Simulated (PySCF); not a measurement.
# CHP (methylidynephosphane): QCISD(T)/STO-6G

What is the energy change on altering one bond length of CHP (methylidynephosphane) at QCISD(T)/STO-6G? 

The results are computed with PySCF 2.14.0.

12 further runs of the same task are left out: 1 that didn't finish, 11 set aside as unsound or not needed.

### Step 1. The system as given

CHP has 3 atoms, charge 0, and is taken as a singlet. As SMILES, `C#P`. Geometry: relaxed at GFN2-xTB.

Bond lengths: C1–P2 1.547 Å, C1–H3 1.056 Å. Angles: P2–C1–H3 179.7°.

### Step 2. A single-point energy at QCISD(T)/STO-6G

calc.py

```python
from pyscf import gto, scf, cc

system = gto.M(
    atom=[
    ('C', (-0.137100, 0.059840, -0.066440)),
    ('P', (1.149220, -0.512680, 0.574210)),
    ('H', (-1.012120, 0.452840, -0.507770)),
],
    charge=0,
    basis='sto-6g',
    verbose=3,
    max_memory=1860,
    spin=0,
)

mf = scf.RHF(system)
mf.conv_tol = 1e-10
mf.kernel()
if not mf.converged:
    mf = mf.newton().run(mf.mo_coeff, mf.mo_occ)

mycc = cc.QCISD(mf, frozen=6)
mycc.kernel()
e_t = mycc.qcisd_t()
e_final = mycc.e_tot + e_t
print('E = %.10f Eh' % e_final)
```

On the command line:

```bash
OMP_NUM_THREADS=1 python calc.py
```

Output:

```text
converged SCF energy = -377.790570163136
E(QCISD) = -377.9595116076729  E_corr = -0.1689414445369868
QCISD(T) correction = -0.00130733913260102
E = -377.9608189468 Eh
```

It took 0.93 s on 1 thread of Arm Neoverse V1, shared host; peak memory 0.098 GiB.

### Step 3. The distorted shape

calc.py

```python
from pyscf import gto, scf, cc

system = gto.M(
    atom=[
    ('C', (0.037941, -0.018777, 0.021845)),
    ('P', (1.324261, -0.591297, 0.662495)),
    ('H', (-1.012120, 0.452840, -0.507770)),
],
    spin=0,
    verbose=3,
    basis='sto-6g',
    max_memory=1860,
)

mf = scf.RHF(system)
mf.conv_tol = 1e-10
mf.kernel()
if not mf.converged:
    mf = mf.newton().run(mf.mo_coeff, mf.mo_occ)

mycc = cc.QCISD(mf, frozen=6)
mycc.kernel()
e_t = mycc.qcisd_t()
e_tot = mycc.e_tot + e_t
print('Final energy', e_tot)
```

On the command line:

```bash
OMP_NUM_THREADS=1 python calc.py
```

Output:

```text
converged SCF energy = -377.764660503226
E(QCISD) = -377.9430444542543  E_corr = -0.1783839510282363
QCISD(T) correction = -0.0015074250331588
Final energy -377.9445518792874
```

It took 0.91 s on 1 thread of Arm Neoverse V1, shared host; peak memory 0.098 GiB.

### Step 4. Summary of results

At QCISD(T)/STO-6G, 6 core orbitals frozen:

| quantity | value |
| --- | --- |
| first shape: total energy | -377.96082 Eh |
| first shape: dipole moment (Hartree–Fock density) | 0.01 D |
| first shape: HOMO energy (Hartree–Fock orbitals) | -7.17 eV |
| first shape: LUMO energy (Hartree–Fock orbitals) | 7.92 eV |
| first shape: HOMO–LUMO gap (Hartree–Fock orbitals) | 15.08 eV |
| first shape: correlation energy (6 core orbitals frozen) | -170.2 mEh |
| first shape: (T) correction | -1.31 mEh |
| first shape: T1 diagnostic | 0.004 |
| distorted shape: total energy | -377.94455 Eh |
| distorted shape: dipole moment (Hartree–Fock density) | 0.20 D |
| distorted shape: HOMO energy (Hartree–Fock orbitals) | -7.08 eV |
| distorted shape: LUMO energy (Hartree–Fock orbitals) | 8.04 eV |
| distorted shape: HOMO–LUMO gap (Hartree–Fock orbitals) | 15.13 eV |
| distorted shape: correlation energy (6 core orbitals frozen) | -179.9 mEh |
| distorted shape: (T) correction | -1.51 mEh |
| distorted shape: T1 diagnostic | 0.006 |
| energy change with the C1–H3 bond stretched from 1.056 to 1.267 Å | 0.443 eV |

In words: With the C1–H3 bond stretched from 1.056 to 1.267 Å the energy rises by 0.44 eV (42.7 kJ/mol). The first shape isn't relaxed at this level, so the change isn't measured from a minimum. The minimal basis adds a large error of its own. The triples (first shape) make up 0.8 % of the correlation energy. The triples (distorted shape) make up 0.8 % of the correlation energy.
